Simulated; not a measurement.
Results of r²SCANh (plane waves, PAW) for zinc-blende HgS (metastable phase).

Run with plane-wave cutoff 520 eV, 8×8×8 k mesh, Fermi–Dirac smearing 0.01 eV, scalar-relativistic PAW data made under PBE.

The direct gap at Γ against volume; x = 100 ln(V/25.827 Å³). One gap is withheld.

| V (Å³/atom) | x | gap (eV) |
|---|---|---|
| 24.536 | -5.13 | ? |
| 25.182 | -2.53 | 0.325 |
| 25.489 | -1.32 | 0.306 |
| 25.827 | 0.00 | 0.285 |
| 26.473 | 2.47 | 0.244 |
| 27.119 | 4.88 | 0.204 |

Problem. Fit a straight line to the rows shown, give the volume deformation potential and predict the withheld gap.

Solution. Means of the 5 rows: x̄ = 0.700, ȳ = 0.2728 eV. Σ(x − x̄)(y − ȳ) = -0.5828 and Σ(x − x̄)² = 35.609, so the slope is -0.0164 eV per unit of x, and dE_g/d ln V = -1.6 eV. At x = -5.13: 0.2728 + (-0.0164) × (-5.13 − (0.700)) = 0.368 eV. The run gives 0.366 eV, 0.002 eV below the line.

Spin–orbit coupling is not included; it can change gaps this small markedly.
